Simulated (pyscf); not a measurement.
H₂N–SiH₂–Cl (SMILES N[SiH2]Cl) + H• (SMILES [H]) -> H₂N–SiH₂• (SMILES N[SiH2]) + HCl (SMILES Cl) (concerted two-bond exchange; doublet surface; Cl–Si, H–Si broken, H–Si, Cl–H formed). Single points on ωB97X-D3(BJ)/def2-SVP structures (PySCF, gas phase). Correlated levels are frozen-core, on RHF or UHF. ΔMP2 is the change of the MP2 total energy from the triple- to the quadruple-zeta basis. Energies in kcal/mol from the separated reactants.

| level | barrier | reaction energy |
|---|---|---|
| ωB97X-D3(BJ)/def2-TZVP | 15.4 | +12.4 |
| PBE0-D3(BJ)/def2-TZVP | 11.8 | +9.1 |
| M06-2X/def2-TZVP | 15.6 | +10.4 |
| ωB97M-D3(BJ)/def2-TZVP | ? | +10.3 |
| CCSD/def2-TZVPP | 18.5 | +7.0 |
| CCSD(T)/def2-TZVPP | 17.2 | +7.7 |
| CCSD(T)/def2-TZVPP + ΔMP2(QZVPP) | ? | ? |

### Question
Complete the blanks.

### Answer

- ωB97M-D3(BJ)/def2-TZVP, barrier: 15.5
- CCSD(T)/def2-TZVPP + ΔMP2(QZVPP), barrier: 16.7
- CCSD(T)/def2-TZVPP + ΔMP2(QZVPP), reaction energy: +8.4

On the product side the descent ends in a complex, 4.5 kcal/mol under the separated species and 7.5 kcal/mol under the saddle at ωB97X-D3(BJ)/def2-TZVP. The same reactants have a lower exit, to H₂N–SiH•–Cl + H₂ (barrier +5.2 kcal/mol at ωB97M-D3(BJ), against +15.5 kcal/mol here). One saddle was located; it need not be the lowest between these sides. The CCSD(T) − MP2 part came from the unnamed code, without density fitting, on the same reference.
